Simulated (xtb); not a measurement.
HLi, charge -1, doublet, at the geometry of the source list (GFN-xTB shapes and energies of metal compounds can be far from the true ones) (a state made from the parent by changing its charge; the spin is typed, not shown lowest). Base run: GFN1-xTB in xtb.

Geometry (Å):
```xyz
2

Li     0.3827     0.1161    -0.5596
H     -0.3827    -0.1161     0.5596
```
Charge -1, spin multiplicity 2.
All else is at xtb's defaults.
Base energy -1.02867 Eh.

Variants of this job, named by their change:

| change | ΔE vs base (eV) | SCF cycles |
|---|---|---|
| base | 0.00 | 8 |
| charge = -2; multiplicity = 1 | -9.19 | 10 |
| charge = 0; multiplicity = 1 | 3.97 | 7 |

All states are at the same geometry, so the differences are vertical. In GFN-xTB differences between charges lack an empirical shift and aren't ionisation energies, and spin states lack spin polarisation.
